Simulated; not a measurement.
## What a trial cell of Ru₂N relaxes into

Computed with DFT PBE, scalar-relativistic, plane waves, PAW. Cutoff 420 eV, Γ-centred k mesh, Gaussian smearing, no spin polarisation in the final step.

Ru₂N was placed on the fluorite structure type (Fm-3m, No. 225), with N in place of Ca, Ru in place of F, at a guessed volume.

```
CELL_PARAMETERS angstrom
0.00000 2.52746 2.52746
2.52746 0.00000 2.52746
2.52746 2.52746 0.00000
ATOMIC_POSITIONS crystal
Ru 0.25000 0.25000 0.25000
Ru 0.75000 0.75000 0.75000
N 0.00000 0.00000 0.00000
```

Cell and atoms relax at zero pressure; the relaxation can't lower the symmetry of the start. After a coarse first stage the cell is made exact in the group found at 0.06 Å.

The zero of energy is the elements' standard structures at the same level (N₂ as a molecule); no fitted shifts are applied.

Q: Which crystal results?

A: It keeps Fm-3m (No. 225). The result has the fluorite structure. Conventional cell: a = 5.225 Å. Ru is coordinated by 4 N at 2.26 Å and 6 Ru at 2.61 Å; N is coordinated by 8 Ru at 2.26 Å.

Space group Fm-3m (No. 225). a = 5.225 Å, b = 5.225 Å, c = 5.225 Å, α = 90.00°, β = 90.00°, γ = 90.00°
```tsv
atom	site	symmetry	x	y	z
Ru	8c	-43m	0.2500	0.7500	0.7500
N	4a	m-3m	0.0000	0.0000	0.0000
```

Q: What are its volume, energy, density and gap?

A: The volume per atom is 11.88 Å³. The density is 10.07 g/cm³. The energy over the elements is 1.12 eV/atom and the gap on the 16×16×16 mesh is 0 eV (a metal).

The final run used a 16×16×16 mesh on its 3-atom cell and 0.10 eV smearing. For metals, differences of a few meV/atom aren't resolved. Symmetry constrained the relaxation, so the result can be a saddle point. The steps took of the order of 70 core-seconds in all.

Cost: 3 runs of about 1.2 core-minutes in all, on Intel Xeon Processor @ 2.50GHz (Skylake/Cascade Lake) (shared hosts).